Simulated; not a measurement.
Scan of H3 (anion, charge -1), singlet: collinear H-H-H surface. Scanned: first H-H distance and second H-H distance.

Level of theory: CCSDT on RHF/aug-cc-pVDZ, frozen core.

Energy in kJ/mol above the lowest grid point; x is the first H-H distance (Å), y the second H-H distance (Å).

```
|2000013579999|
|3000013469999|
|3100112457999|
|5211112346799|
|6321112234567|
|8532222223445|
|9643222222233|
|9754322211111|
|9975432211100|
|9987543211000|
|9998754321000|
|9999976532100|
|9999999865332|
```
Scale: ten equal steps from 0.0 (start of '0') to 181.5 (end of '9'), in the order '0123456789'; x runs from 0.630 to 2.15, y from 0.630 (bottom) to 2.15 (top). The grid is unevenly spaced; on both axes the points are 0.63, 0.70, 0.76, 0.82, 0.89, 0.96, 1.05, 1.14, 1.27, 1.42, 1.63, 1.91 and 2.15 Å.

Values above 182 kJ/mol are shown as the top step.

Q: List the wells on the grid and the pass between the two lowest.

A: Points that lie below all their neighbours on the grid: x = 2.15, y = 0.76 on the edge of the grid (0.0 kJ/mol); x = 0.76, y = 2.15 on the edge of the grid (0.0 kJ/mol). The lowest path on the grid from the first to the second, with diagonal steps allowed, passes x = 1.05, y = 1.14 at 39.7 kJ/mol.
